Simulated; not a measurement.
# One shape, several levels: triplet C3H4O

We compute a comparison of 6 runs (UHF/3-21G, U-r2SCAN0/cc-pVDZ, U-wB97M-V/cc-pVDZ, UB2PLYP/cc-pVDZ, UCAM-B3LYP/cc-pVDZ, RPA@PBE0/cc-pVDZ) of triplet C3H4O. 

The calculation is run with an electronic-structure code.

### Step 1. The structure to begin with

C3H4O has 8 atoms, charge 0, and is taken as a triplet. As SMILES of the parent species, `CC=C=O`. The shape is that of a PBE0-D4/def2-TZVP optimisation. That shape belongs to the parent species and isn't relaxed for this state.

Bond lengths: C1–C2 1.502 Å, C2–C3 1.308 Å, C3–O4 1.160 Å, C1–H5 1.093 Å, C1–H6 1.093 Å, C1–H7 1.090 Å, C2–H8 1.084 Å. Angles: C1–C2–C3 123.5°, C2–C3–O4 179.9°, C1–C2–H8 121.0°, C3–C2–H8 115.6°, C2–C1–H5 111.1°, C2–C1–H6 111.1°, C2–C1–H7 111.3°, H5–C1–H6 107.9°, H5–C1–H7 107.7°, H6–C1–H7 107.7°.

### Step 2. A single-point energy at UHF/3-21G (run 1)

The input, job.yaml:

```yaml
crystal:
  periodic: [false, false, false]
  atoms:
    - {symbol: C, position_ang: [-0.527260, 0.797080, -0.183660]}
    - {symbol: C, position_ang: [-0.086970, -0.563690, 0.274760]}
    - {symbol: C, position_ang: [1.122630, -1.027770, 0.097370]}
    - {symbol: O, position_ang: [2.196540, -1.437400, -0.061070]}
    - {symbol: H, position_ang: [-1.351730, 0.723880, -0.897750]}
    - {symbol: H, position_ang: [-0.866500, 1.405090, 0.659100]}
    - {symbol: H, position_ang: [0.287360, 1.332930, -0.671970]}
    - {symbol: H, position_ang: [-0.774070, -1.230150, 0.783200]}
basis:
  gaussian:
    orbitals: 3-21G.json
accuracy: high
hamiltonian:
  xc: hf
output:
  orbitals: {seedname: orbitals}
magnetization:
  spin_polarized: true
  initial_magnetization: 2
```

The basis set 3-21G is read from a file made from the Basis Set Exchange's data (not shown).

On the command line:

```
$ dft run job.yaml --threads 1 --pin off --max-ram 3480MiB --events-out events.jsonl --progress --plain --runs-dir runs
```

What it wrote:

```text
Warning: RAYON_NUM_THREADS=1 ignored (pool sized by the plan → 1); use --threads N
Functional definition: HF
  name "HF"
  exchange = exact_x
  correlation = 0
989 factors; integrals over basis functions are off by at most 1.2e-8 eV
mean field evaluation 1: about -5156.2633 eV, gradient 2.0e1 eV
mean field evaluation 2: about -5156.6735 eV, gradient 2.0e1 eV
mean field evaluation 4: about -5158.9900 eV, gradient 3.1e0 eV
mean field evaluation 8: about -5159.1485 eV, gradient 3.9e-1 eV
mean field evaluation 16: about -5159.1574 eV, gradient 1.0e-5 eV
mean field -5159.15736589 eV, -189.5955361941 hartree, gradient 2.3e-8 eV, S^2 2.064156; 0 other end points of the search recorded, 0 dependent functions left out
reference -5159.15736589 eV, -189.5955361941 hartree; 16, 14 occupied and 28, 30 virtual orbitals, 989 factors
Total energy: -5159.15736589 eV, -189.5955361941 hartree
```

It took 0.26 s on 1 thread of AMD EPYC 9R45 (Zen 5), shared host.

### Step 3. The energy at U-r2SCAN0/cc-pVDZ (run 2)

The input, run.yaml:

```yaml
basis:
  gaussian: {orbitals: cc-pVDZ}
crystal:
  periodic: [false, false, false]
  atoms:
    - symbol: C
      position_ang: [-0.527260, 0.797080, -0.183660]
    - symbol: C
      position_ang: [-0.086970, -0.563690, 0.274760]
    - symbol: C
      position_ang: [1.122630, -1.027770, 0.097370]
    - symbol: O
      position_ang: [2.196540, -1.437400, -0.061070]
    - symbol: H
      position_ang: [-1.351730, 0.723880, -0.897750]
    - symbol: H
      position_ang: [-0.866500, 1.405090, 0.659100]
    - symbol: H
      position_ang: [0.287360, 1.332930, -0.671970]
    - symbol: H
      position_ang: [-0.774070, -1.230150, 0.783200]
magnetization: {spin_polarized: true, initial_magnetization: 2}
hamiltonian: {xc: {name: r2SCAN0}}
accuracy: high
output: {orbitals: {seedname: orbitals}}
```

On the command line:

```
$ dft run run.yaml --threads 1 --pin off --max-ram 3480MiB --events-out events.jsonl --progress --plain --runs-dir runs
```

What it wrote:

```text
Warning: RAYON_NUM_THREADS=1 ignored (pool sized by the plan → 1); use --threads N
Functional definition: r2SCAN0
  name "r2SCAN0"
  parameter a = 0.25
  parameter k0 = 0.174
  parameter k1 = 0.065
  parameter a1 = 4.9479
  exchange = (1 - a)*r2scan_x(k0 = k0, k1 = k1, a1 = a1) + a*exact_x
  correlation = r2scan_c
1742 factors; integrals over basis functions are off by at most 3.1e-9 eV
mean field evaluation 1: about -5212.0110 eV, gradient 2.8e1 eV
mean field evaluation 2: about -5212.3841 eV, gradient 2.8e1 eV
mean field evaluation 4: about -5215.5601 eV, gradient 1.7e0 eV
mean field evaluation 8: about -5215.8272 eV, gradient 1.9e-1 eV
mean field evaluation 16: about -5215.8276 eV, gradient 5.6e-4 eV
mean field -5215.82762213 eV, -191.6781296983 hartree, gradient 8.5e-8 eV, S^2 2.017714; 0 other end points of the search recorded, 0 dependent functions left out
reference -5215.82762323 eV, -191.6781297389 hartree; 16, 14 occupied and 60, 62 virtual orbitals, 1742 factors
Total energy: -5215.82762323 eV, -191.6781297389 hartree
```

Run time: 5.1 s. Hardware: 1 thread of AMD EPYC 9R45 (Zen 5), shared host; peak memory 0.42 GiB.

Runs 3 to 5 aren't shown in full; the table further down has their settings and results.

### Step 4. A single-point energy at RPA@PBE0/cc-pVDZ (run 6)

The input, run.yaml:

```yaml
crystal:
  periodic: [false, false, false]
  atoms:
    - {symbol: C, position_ang: [-0.527260, 0.797080, -0.183660]}
    - {symbol: C, position_ang: [-0.086970, -0.563690, 0.274760]}
    - {symbol: C, position_ang: [1.122630, -1.027770, 0.097370]}
    - {symbol: O, position_ang: [2.196540, -1.437400, -0.061070]}
    - {symbol: H, position_ang: [-1.351730, 0.723880, -0.897750]}
    - {symbol: H, position_ang: [-0.866500, 1.405090, 0.659100]}
    - {symbol: H, position_ang: [0.287360, 1.332930, -0.671970]}
    - {symbol: H, position_ang: [-0.774070, -1.230150, 0.783200]}
basis:
  gaussian: {orbitals: cc-pVDZ}
correlation: {method: rpa, frozen_orbitals: {C: 1, H: 0, O: 1}}
magnetization: {spin_polarized: true, initial_magnetization: 2}
hamiltonian: {xc: {name: PBE0}}
accuracy: high
```

On the command line:

```
$ dft run run.yaml --threads 1 --pin off --max-ram 3480MiB --events-out events.jsonl --progress --plain --runs-dir runs
```

What it wrote, shortened:

```text
Warning: RAYON_NUM_THREADS=1 ignored (pool sized by the plan → 1); use --threads N
Functional definition: PBE0
  name "PBE0"
[...]
1742 factors; integrals over basis functions are off by at most 3.1e-9 eV
[...]
mean field -5213.27255882 eV, -191.5842328536 hartree, gradient 3.3e-8 eV, S^2 2.009479; 0 other end points of the search recorded, 0 dependent functions left out
4 core orbitals not correlated: weight in the atoms' cores, before any rotation towards them, 1.000 or more for the frozen orbitals, at most 0.000 for the correlated occupied ones
reference -5187.96642081 eV, -190.6542494347 hartree; 12, 10 occupied and 60, 62 virtual orbitals, 1742 factors
Total energy: -5209.61848548 eV, -191.4499481351 hartree
```

It took 4.2 s on 1 thread of AMD EPYC 9R45 (Zen 5), shared host; peak memory 0.31 GiB.

### Step 5. All runs side by side

```
run               level  frozen core orbitals  energy (Eh)  HOMO energy (eV)  LUMO energy (eV)   ⟨S²⟩  wall time
  1           UHF/3-21G                     –  -189.595536             -6.51              1.24  2.064     0.26 s
  2   U-r2SCAN0/cc-pVDZ                     –  -191.678130             -3.28                 –  2.018      5.1 s
  3   U-wB97M-V/cc-pVDZ                     –  -191.718627             -5.04             -1.52  2.009       24 s
  4     UB2PLYP/cc-pVDZ                     4  -191.603867             -4.29             -1.98  2.021      3.9 s
  5  UCAM-B3LYP/cc-pVDZ                     –  -191.706749             -4.32             -2.48  2.011      3.9 s
  6    RPA@PBE0/cc-pVDZ                     4  -191.449948                 –                 –  2.009      4.2 s
```

### Step 6. What came out

| quantity | value |
| --- | --- |
| run 6: total energy | -191.44995 Eh |
| run 6: RPA correlation energy (valence) | -795.7 mEh |
| run 6: ⟨S²⟩ | 2.009 |

In words: Totals of different functionals can't be ranked against each other. All runs together took 42 s, the longest 24 s.
